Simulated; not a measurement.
The same path of H2 + H6OSi2 (11 atoms, charge 0, multiplicity 1) was run twice with different band settings. Lost on the way: Si1–O2, H10–H11. Made: Si1–H10, O2–H11.

The calculation used RKS PBE-D4/6-31G* in the program.

Relaxed end points:

```xyz
11
Properties=species:S:1:pos:R:3
Si -0.341 0.403 -0.021
O -0.280 -0.154 1.554
Si -1.372 -0.355 2.802
H -2.382 -1.416 2.469
H -0.604 -0.764 4.019
H -2.104 0.927 3.081
H 1.062 0.472 -0.535
H -0.963 1.771 -0.078
H -1.147 -0.521 -0.889
H 1.916 -2.711 1.473
H 1.454 -2.121 1.538
```

```xyz
11
Properties=species:S:1:pos:R:3
Si 0.312 -0.058 -0.558
O 0.088 -0.277 2.539
Si -1.436 -0.649 3.156
H -2.107 -1.774 2.413
H -1.374 -1.039 4.609
H -2.236 0.604 3.008
H 0.466 -0.011 -2.052
H 0.752 1.251 0.014
H -1.128 -0.325 -0.245
H 1.169 -1.177 -0.044
H 0.730 -1.013 2.573
```

Common settings: spring 5.0 eV/Å²; optimiser quadratic models (default); start path through a guess of the saddle point; force threshold 0.03 eV/Å; iteration limit 60; end points relaxed.

| run | movable images | climbing image |
| --- | --- | --- |
| 1 | 9 | yes |
| 2 | 6 | no |

What does each run give, and how far can it be trusted?

Run 1: converged after 32 iterations, highest image 2.122 eV above the first end. Neighbouring images differ by up to 1.3 eV, so the band resolves the path poorly. A vibrational analysis at the climbing image gives one clearly imaginary mode, 1188i cm⁻¹: a first-order saddle point.
Run 2: converged after 17 iterations, highest image 1.559 eV above the first end. Neighbouring images differ by up to 1.3 eV, so the band resolves the path poorly. No image climbed, so the highest image needn't sit at the top of the path.
The orbitals stay closed-shell, which can raise the energy where a bond breaks towards radicals; this wasn't checked here.

Wall-clock times: PBE-D4/6-31G* relaxation (11 atoms), 31 s; PBE-D4/6-31G* vibrational analysis, 74 s; PBE-D4/6-31G* path search (2 runs, 11 atoms), 2.9 to 8.4 min each. They ran on one thread of Intel Xeon Platinum 8488C (Sapphire Rapids). Launch command: `dft run input.yaml --threads 1 --pin off --max-ram 2048MiB --backend cpu --events-out ev --progress --plain --runs-dir out`. This isn't a like-for-like benchmark. The hosts were shared, and the program was a development build.
